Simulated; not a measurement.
## Structure relaxation of ZrGe

The calculation used an electronic-structure code, DFT PBE, scalar-relativistic, plane waves, PAW. Cutoff 420 eV, Γ-centred k mesh, Gaussian smearing, no spin polarisation in the final step.

ZrGe was placed on the zinc blende structure type (F-43m, No. 216), with Zr in place of Zn, Ge in place of S, at a guessed volume.

```
Zr Ge
1.0
     0.00000    2.70927    2.70927
     2.70927    0.00000    2.70927
     2.70927    2.70927    0.00000
Zr Ge
1 1
Direct
  0.00000 0.00000 0.00000
  0.75000 0.75000 0.75000
```

Steps on the 6×6×6 mesh (2 atoms). 8 of 8 steps are shown, and the free energy counts from the last. Trial steps that were taken back and renewals of the plane-wave basis can be among the rows.

| step | ΔF (meV/atom) | V (Å³/atom) | P (GPa) |
| --- | --- | --- | --- |
| 1 | 929.5 | 19.89 | 45.07 |
| 2 | 323.6 | 22.94 | 20.93 |
| 3 | 55.7 | 26.26 | 6.27 |
| 4 | 17.2 | 28.00 | 1.10 |
| 5 | 15.8 | 28.44 | -0.04 |
| 6 | 1.1 | 28.44 | 0.91 |
| 7 | 0.0 | 28.79 | 0.14 |
| 8 | 0.0 | 28.79 | 0.14 |

A final relaxation ran on a 10×10×10 mesh. The relaxed crystal, F-43m (No. 216):

Space group F-43m (No. 216). a = 6.138 Å, b = 6.138 Å, c = 6.138 Å, α = 90.00°, β = 90.00°, γ = 90.00°
```
atom site symmetry x y z
  Zr    4a      -43m  0.0000  0.0000  0.0000
  Ge    4c      -43m  0.2500  0.2500  0.2500
```

| Item | Value |
| --- | --- |
| Volume per atom | 28.91 Å³ |
| Density | 4.71 g/cm³ |
| Energy over the elements | 0.235 eV/atom |
| Gap on the 10×10×10 mesh | 0.11 eV |

Formation energies are uncorrected and refer to the elements' standard structures at the same level.

The final run used a 10×10×10 mesh on its 2-atom cell and 0.01 eV smearing.

A structure relaxed within its symmetry needn't be a true minimum.

Cost: 3 runs of about 0.46 core-minutes in all, on Intel Xeon 6975P-C (Granite Rapids) (shared hosts).